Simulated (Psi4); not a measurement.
# NH (imidogen) at UCCSD/aug-cc-pVTZ

Aim: the vertical ionisation energy of NH (imidogen) at UCCSD/aug-cc-pVTZ, from 2 runs. 

The calculation is run with Psi4 1.11.

**1. The system as given**

NH has 2 atoms, charge 0, and is taken as a triplet. SMILES: `[NH]`. Geometry: the measured bond length.

Bond lengths: N1–H2 1.036 Å.

**2. A single-point energy at UCCSD/aug-cc-pVTZ**

The input, hn.in:

```
memory 1.6 GB

molecule geom {
  0 3
  N
  H 1 R2

  R2 = 1.03621
  symmetry c1
  no_reorient
  no_com
}

set basis aug-cc-pVTZ
set reference uhf
set puream true
set e_convergence 1e-09
set d_convergence 1e-08
set scf_type pk
set num_frozen_docc 1
set maxiter 100

e_tot, wfn = energy("ccsd", return_wfn=True)
```

The run is started by

```console
$ psi4 hn.in hn.out -n 1
```

hn.out:

```text
Psi4 1.11 release

   => Loading Basis Set <=

    Name: AUG-CC-PVTZ
    Role: ORBITAL
    Keyword: BASIS

         ---------------------------------------------------------
                                   SCF
                              UHF Reference
                        1 Threads,   1525 MiB Core
         ---------------------------------------------------------

  ==> Geometry <==

    Molecular point group: c1
    Full point group: C_inf_v

    Geometry (in Angstrom), charge = 0, multiplicity = 3:

       Center              X                  Y                   Z               Mass
    ------------   -----------------  -----------------  -----------------  -----------------
         N            0.000000000000     0.000000000000    -0.069570674887    14.003074004430
         H            0.000000000000     0.000000000000     0.966639325113     1.007825032230

  Running in c1 symmetry.

  Rotational constants: A = ************  B =     16.69933  C =     16.69933 [cm^-1]
  Rotational constants: A = ************  B = 500633.39932  C = 500633.39932 [MHz]
  Nuclear repulsion =    3.574797072687968

  Charge       = 0
  Multiplicity = 3
  Electrons    = 8
  Nalpha       = 5
  Nbeta        = 3

  ==> Algorithm <==

  SCF Algorithm Type is PK.
  DIIS enabled.
  MOM disabled.
  Fractional occupation disabled.
  Guess Type is SAD.
  Energy threshold   = 1.00e-09
  Density threshold  = 1.00e-08
  Integral threshold = 1.00e-12

  ==> Primary Basis <==

  Basis Set: AUG-CC-PVTZ
    Blend: AUG-CC-PVTZ
    Number of shells: 23
    Number of basis functions: 69
    Number of Cartesian functions: 80
    Spherical Harmonics?: true
    Max angular momentum: 3

  ==> Integral Setup <==

  Using in-core PK algorithm.
   Calculation information:
      Number of atoms:                   2
      Number of AO shells:              23
      Number of primitives:             41
      Number of atomic orbitals:        80
      Number of basis functions:        69

      Integral cutoff                 1.00e-12
      Number of threads:                 1

  Performing in-core PK
  Using 5834640 doubles for integral storage.
  We computed 38226 shell quartets total.
  Whereas there are 38226 unique shell quartets.

  ==> DiskJK: Disk-Based J/K Matrices <==

    J tasked:                  Yes
    K tasked:                  Yes
    wK tasked:                  No
    Memory [MiB]:             1144
    Schwarz Cutoff:          1E-12

  Minimum eigenvalue in the overlap matrix is 4.7567414192E-04.
  Reciprocal condition number of the overlap matrix is 9.6490825051E-05.
    Using symmetric orthogonalization.

  ==> Pre-Iterations <==

  SCF Guess: Superposition of Atomic Densities via on-the-fly atomic UHF (no occupation information).

   -------------------------
    Irrep   Nso     Nmo
   -------------------------
     A         69      69
   -------------------------
    Total      69      69
   -------------------------

  ==> Iterations <==

                        Total Energy        Delta E     RMS |[F,P]|

   @UHF iter SAD:   -54.06155113363457   -5.40616e+01   0.00000e+00
   @UHF iter   1:   -54.96278360163313   -9.01232e-01   2.39967e-03 ADIIS/DIIS
   @UHF iter   2:   -54.97978520959596   -1.70016e-02   7.11131e-04 ADIIS/DIIS
   @UHF iter   3:   -54.98200110116961   -2.21589e-03   2.79634e-04 ADIIS/DIIS
   @UHF iter   4:   -54.98245847443673   -4.57373e-04   1.06302e-04 ADIIS/DIIS
   @UHF iter   5:   -54.98253375405788   -7.52796e-05   4.49919e-05 DIIS
   @UHF iter   6:   -54.98255075920328   -1.70051e-05   1.99943e-05 DIIS
   @UHF iter   7:   -54.98255565384579   -4.89464e-06   6.39558e-06 DIIS
   @UHF iter   8:   -54.98255613537807   -4.81532e-07   1.11642e-06 DIIS
   @UHF iter   9:   -54.98255614306260   -7.68453e-09   2.64680e-07 DIIS
   @UHF iter  10:   -54.98255614351070   -4.48104e-10   4.62601e-08 DIIS
   @UHF iter  11:   -54.98255614352558   -1.48859e-11   7.24181e-09 DIIS
  Energy and wave function converged.

  ==> Post-Iterations <==

   @Spin Contamination Metric:   1.656071983E-02
   @S^2 Expected:                2.000000000E+00
   @S^2 Observed:                2.016560720E+00
   @S   Expected:                1.000000000E+00
   @S   Observed:                1.000000000E+00

    Orbital Energies [Eh]
    ---------------------

    Alpha Occupied:

       1A    -15.640413     2A     -1.173833     3A     -0.586794
       4A     -0.546824     5A     -0.546824

    Alpha Virtual:

       6A      0.029415     7A      0.126017     8A      0.126017
       9A      0.126426    10A      0.161215    11A      0.238288
      12A      0.263028    13A      0.263028    14A      0.413774
      15A      0.449654    16A      0.449654    17A      0.504574
      18A      0.555986    19A      0.555986    20A      0.746588
      21A      0.746588    22A      0.766465    23A      0.797515
      24A      0.911462    25A      0.911462    26A      0.946308
      27A      0.946308    28A      0.991835    29A      1.313588
      30A      1.323248    31A      1.323248    32A      1.483230
      33A      1.483230    34A      1.505627    35A      1.505627
      36A      1.681973    37A      1.708010    38A      1.708010
      39A      1.756715    40A      1.756715    41A      2.091472
      42A      2.186219    43A      2.186219    44A      2.186524
      45A      3.210455    46A      3.431556    47A      3.431556
      48A      3.896350    49A      3.896350    50A      3.980554
      51A      4.063766    52A      4.063766    53A      4.549426
      54A      4.705581    55A      4.705581    56A      4.838219
      57A      4.838219    58A      4.913076    59A      5.002658
      60A      5.002658    61A      5.096230    62A      5.096230
      63A      5.269723    64A      5.269723    65A      5.929710
      66A      5.929710    67A      6.040908    68A      6.299825
      69A     11.764853

    Beta Occupied:

       1A    -15.579500     2A     -0.922169     3A     -0.508409

    Beta Virtual:

       4A      0.031719     5A      0.071849     6A      0.071849
       7A      0.129686     8A      0.172429     9A      0.196041
      10A      0.196041    11A      0.245029    12A      0.289644
      13A      0.289644    14A      0.434175    15A      0.479111
      16A      0.479111    17A      0.517257    18A      0.575842
      19A      0.575842    20A      0.778193    21A      0.821151
      22A      0.852674    23A      0.852674    24A      0.918683
      25A      0.918683    26A      0.968835    27A      0.968835
      28A      1.013126    29A      1.349498    30A      1.366344
      31A      1.366344    32A      1.518216    33A      1.518216
      34A      1.630786    35A      1.630786    36A      1.701227
      37A      1.729373    38A      1.729373    39A      1.784215
      40A      1.784215    41A      2.128660    42A      2.221735
      43A      2.240727    44A      2.240727    45A      3.218461
      46A      3.551139    47A      3.551139    48A      3.905474
      49A      3.905474    50A      4.005652    51A      4.078670
      52A      4.078670    53A      4.587912    54A      4.724364
      55A      4.724364    56A      4.932971    57A      4.932971
      58A      4.958568    59A      5.158041    60A      5.158041
      61A      5.159524    62A      5.159524    63A      5.346717
      64A      5.346717    65A      5.970751    66A      5.970751
      67A      6.064660    68A      6.329465    69A     11.811802

    Final Occupation by Irrep:
              A
    DOCC [     3 ]
    SOCC [     2 ]
    NA   [     5 ]
    NB   [     3 ]

  @UHF Final Energy:   -54.98255614352558

   => Energetics <=

    Nuclear Repulsion Energy =              3.5747970726879683
    One-Electron Energy =                 -81.6099409748228339
    Two-Electron Energy =                  23.0525877586092740
    Total Energy =                        -54.9825561435255850

  UHF NO Occupations:
  HONO-2 :    3  A 1.9938606
  HONO-1 :    4  A 1.0000000
  HONO-0 :    5  A 1.0000000
  LUNO+0 :    6  A 0.0061394
  LUNO+1 :    7  A 0.0021595
  LUNO+2 :    8  A 0.0000027
  LUNO+3 :    9  A 0.0000000

Computation Completed

Properties will be evaluated at   0.000000,   0.000000,   0.000000 [a0]

Properties computed using the SCF density matrix

 Multipole Moments:

 ------------------------------------------------------------------------------------
     Multipole            Electronic (a.u.)      Nuclear  (a.u.)        Total (a.u.)
 ------------------------------------------------------------------------------------

 L = 1.  Multiply by 2.5417464519 to convert [e a0] to [Debye]
 Dipole X            :         -0.0000000            0.0000000           -0.0000000
 Dipole Y            :         -0.0000000            0.0000000           -0.0000000
 Dipole Z            :         -0.2629011            0.9063969            0.6434958
 Magnitude           :                                                    0.6434958

 ------------------------------------------------------------------------------------

	total time  =          0 seconds =       0.00 minutes
 MINTS: Wrapper to libmints.

   Calculation information:
      Number of threads:                 1
      Number of atoms:                   2
      Number of AO shells:              23
      Number of SO shells:              23
      Number of primitives:             41
      Number of atomic orbitals:        80
      Number of basis functions:        69

      Number of irreps:                  1
      Integral cutoff                 1.00e-12
      Number of functions per irrep: [  69 ]

 OEINTS: Overlap, kinetic, potential, dipole, and quadrupole integrals
         stored in file 35.

      Computing two-electron integrals...done
      Computed 564134 non-zero two-electron integrals.
        Stored in file 33.

	Wfn Parameters:
	--------------------
	Wavefunction         = CCSD
	Number of irreps     = 1
	Number of MOs        = 69
	Number of active MOs = 68
	AO-Basis             = NONE
	Semicanonical        = false
	Reference            = UHF
	Print Level          = 1

	IRREP	# MOs	# FZDC	# DOCC	# SOCC	# VIRT	# FZVR
	-----	-----	------	------	------	------	------
	 A	   69	    1	    2	    2	    64	    0
	Transforming integrals...
	IWL integrals will be deleted.
	(OO|OO)...
	Presorting SO-basis two-electron integrals.
	Sorting File: SO Ints (nn|nn) nbuckets = 1
	Constructing frozen core operators
	Starting AA/AB first half-transformation.
	Sorting AA/AB half-transformed integrals.
	Starting BB first half-transformation.
	Sorting BB half-transformed integrals.
	First half integral transformation complete.
	Starting AA second half-transformation.
	Starting AB second half-transformation.
	Starting BB second half-transformation.
	Two-electron integral transformation complete.
	(OO|OV)...
	Starting AA second half-transformation.
	Starting AB second half-transformation.
	Starting BB second half-transformation.
	Two-electron integral transformation complete.
	(OO|VV)...
	Starting AA second half-transformation.
	Starting AB second half-transformation.
	Starting BB second half-transformation.
	Two-electron integral transformation complete.
	(OV|OO)...
	Starting AA/AB first half-transformation.
	Sorting AA/AB half-transformed integrals.
	Starting BB first half-transformation.
	Sorting BB half-transformed integrals.
	First half integral transformation complete.
	Starting AA second half-transformation.
	Starting AB second half-transformation.
	Starting BB second half-transformation.
	Two-electron integral transformation complete.
	(OV|OV)...
	Starting AA second half-transformation.
	Starting AB second half-transformation.
	Starting BB second half-transformation.
	Two-electron integral transformation complete.
	(OV|VV)...
	Starting AA second half-transformation.
	Starting AB second half-transformation.
	Starting BB second half-transformation.
	Two-electron integral transformation complete.
	(VV|OO)...
	Starting AA/AB first half-transformation.
	Sorting AA/AB half-transformed integrals.
	Starting BB first half-transformation.
	Sorting BB half-transformed integrals.
	First half integral transformation complete.
	Starting AA second half-transformation.
	Starting AB second half-transformation.
	Starting BB second half-transformation.
	Two-electron integral transformation complete.
	(VV|OV)...
	Starting AA second half-transformation.
	Starting AB second half-transformation.
	Starting BB second half-transformation.
	Two-electron integral transformation complete.
	(VV|VV)...
	Starting AA second half-transformation.
	Starting AB second half-transformation.
	Starting BB second half-transformation.
	Two-electron integral transformation complete.
	Frozen core energy     =    -45.75394175390905

	Size of irrep 0 of <AB|CD> integrals:      4.064 (MW) /     32.514 (MB)
	Total:                                     4.064 (MW) /     32.514 (MB)

	Size of irrep 0 of <ab|cd> integrals:      4.601 (MW) /     36.808 (MB)
	Total:                                     4.601 (MW) /     36.808 (MB)

	Size of irrep 0 of <Ab|Cd> integrals:     17.842 (MW) /    142.737 (MB)
	Total:                                    17.842 (MW) /    142.737 (MB)

	Size of irrep 0 of <IA|BC> integrals:      1.049 (MW) /      8.389 (MB)
	Total:                                     1.049 (MW) /      8.389 (MB)

	Size of irrep 0 of <ia|bc> integrals:      0.575 (MW) /      4.600 (MB)
	Total:                                     0.575 (MW) /      4.600 (MB)

	Size of irrep 0 of <Ia|Bc> integrals:      1.115 (MW) /      8.921 (MB)
	Total:                                     1.115 (MW) /      8.921 (MB)

	Size of irrep 0 of <iA|bC> integrals:      0.541 (MW) /      4.325 (MB)
	Total:                                     0.541 (MW) /      4.325 (MB)

	Size of irrep 0 of tIjAb amplitudes:       0.034 (MW) /      0.270 (MB)
	Total:                                     0.034 (MW) /      0.270 (MB)

	Nuclear Rep. energy          =      3.57479707268797
	SCF energy                   =    -54.98255614352558
	One-electron energy          =    -21.32197039284960
	Two-electron (AA) energy     =      3.21177039772483
	Two-electron (BB) energy     =      0.44741445837843
	Two-electron (AB) energy     =      4.85937407444137
	Two-electron energy          =      8.51855893054462
	Reference energy             =    -54.98255614352605

	total time  =          2 seconds =       0.03 minutes
            **************************
            *                        *
            *        CCENERGY        *
            *                        *
            **************************

    Nuclear Rep. energy (wfn)     =    3.574797072687968
    SCF energy          (wfn)     =  -54.982556143525585
    Reference energy    (file100) =  -54.982556143526054

    Input parameters:
    -----------------
    Wave function   =     CCSD
    Reference wfn   =     UHF
    Brueckner       =     No
    Memory (Mbytes) =     1600.0
    Maxiter         =    100
    R_Convergence   =     1.0e-07
    E_Convergence   =     1.0e-09
    Restart         =     Yes
    DIIS            =     Yes
    AO Basis        =     NONE
    ABCD            =     NEW
    Cache Level     =     2
    Cache Type      =     LRU
    Print Level     =     1
    Num. of threads =     1
    # Amps to Print =     10
    Print MP2 Amps? =     No
    Analyze T2 Amps =     No
    Print Pair Ener =     No
    Local CC        =     No
    SCS-MP2         =     False
    SCSN-MP2        =     False
    SCS-CCSD        =     False

MP2 correlation energy -0.1395062656476637
                Solving CC Amplitude Equations
                ------------------------------
  Iter             Energy              RMS        T1Diag      D1Diag    New D1Diag    D2Diag
  ----     ---------------------    ---------   ----------  ----------  ----------   --------
     0        -0.139506265647664    0.000e+00    0.000000    0.000000    0.000000    0.000000
     1        -0.153044740029017    3.785e-02    0.009031    0.000000    0.000000    0.000000
     2        -0.157921506219876    1.494e-02    0.013813    0.000000    0.000000    0.000000
     3        -0.158354142936541    4.933e-03    0.015746    0.000000    0.000000    0.000000
     4        -0.158327658541525    1.831e-03    0.016142    0.000000    0.000000    0.000000
     5        -0.158342382147495    7.797e-04    0.016181    0.000000    0.000000    0.000000
     6        -0.158353426794850    3.076e-04    0.016149    0.000000    0.000000    0.000000
     7        -0.158355659011418    1.123e-04    0.016126    0.000000    0.000000    0.000000
     8        -0.158355905960731    3.747e-05    0.016124    0.000000    0.000000    0.000000
     9        -0.158355515212936    1.558e-05    0.016125    0.000000    0.000000    0.000000
    10        -0.158355575374793    6.325e-06    0.016125    0.000000    0.000000    0.000000
    11        -0.158355573699721    2.397e-06    0.016125    0.000000    0.000000    0.000000
    12        -0.158355605667991    7.857e-07    0.016125    0.000000    0.000000    0.000000
    13        -0.158355614108412    2.963e-07    0.016125    0.000000    0.000000    0.000000
    14        -0.158355616035893    1.075e-07    0.016125    0.000000    0.000000    0.000000
    15        -0.158355616126229    3.715e-08    0.016125    0.000000    0.000000    0.000000
    16        -0.158355616246244    1.647e-08    0.016125    0.000000    0.000000    0.000000

    Iterations converged.

    Largest TIA Amplitudes:
              2   2        -0.0111750562
              3   1        -0.0111750562
              2   6        -0.0066620029
              3   7         0.0066620029
              2   7        -0.0065259702
              3   6        -0.0065259702
              0   4        -0.0059548407
              0  11         0.0050002955
              2  15        -0.0049816732
              3  14        -0.0049816732

    Largest Tia Amplitudes:
              0  10        -0.0106452968
              0  13        -0.0102448760
              0   7         0.0088211247
              0  16        -0.0085637555
              0  24         0.0078168523
              1  13         0.0073333085
              0   4         0.0069710305
              1  17         0.0064731374
              1   7        -0.0049744409
              0  38        -0.0048623421

    Largest TIJAB Amplitudes:
      3   2  15  14         0.0190937647
      3   2  29  28         0.0164271816
      2   1  17  15         0.0124154541
      3   1  17  14         0.0124154541
      3   2  28   9        -0.0098836063
      3   2  29  10         0.0098836063
      2   1  17  14         0.0097453634
      3   1  17  15        -0.0097453634
      3   2  14   1         0.0093190259
      3   2  15   2         0.0093190259

    Largest Tijab Amplitudes:
      1   0  17  10         0.0061847533
      1   0  26   5         0.0057913742
      1   0  27   6        -0.0057913742
      1   0  24  17         0.0052498285
      1   0  14   5        -0.0051168844
      1   0  15   6         0.0051168844
      1   0  17   4        -0.0047706119
      1   0  14   8        -0.0043368690
      1   0  15   9        -0.0043368690
      1   0  26   8         0.0042832745

    Largest TIjAb Amplitudes:
      1   1  17  17        -0.0286027759
      1   1   5   7        -0.0170554155
      1   1  17   7        -0.0169184061
      2   1  15  17        -0.0168786636
      3   1  14  17        -0.0168786636
      1   1  11  13        -0.0167857725
      1   1   5  17        -0.0164681190
      1   1   8   7         0.0147917332
      1   1   8  10        -0.0145765421
      2   0  28   1        -0.0142756187

    SCF energy       (wfn)                    =  -54.982556143525585
    Reference energy (file100)                =  -54.982556143526054

    Opposite-spin MP2 correlation energy      =   -0.106419007136749
    Same-spin MP2 correlation energy          =   -0.033087258510915
    Singles MP2 correlation energy            =   -0.000000000000000
    MP2 correlation energy                    =   -0.139506265647664
      * MP2 total energy                      =  -55.122062409173715

    Opposite-spin CCSD correlation energy     =   -0.124540939743593
    Same-spin CCSD correlation energy         =   -0.033814676502651
    Singles CCSD correlation energy           =    0.000000000000000
    CCSD correlation energy                   =   -0.158355616246244
      * CCSD total energy                     =  -55.140911759772301

    Psi4 run time: 0:00:08.93
```

It took 9.9 s on 1 thread of Intel Xeon 6975P-C (Granite Rapids), shared host; peak memory 0.49 GiB.

(Continued in part 2 of 2.)
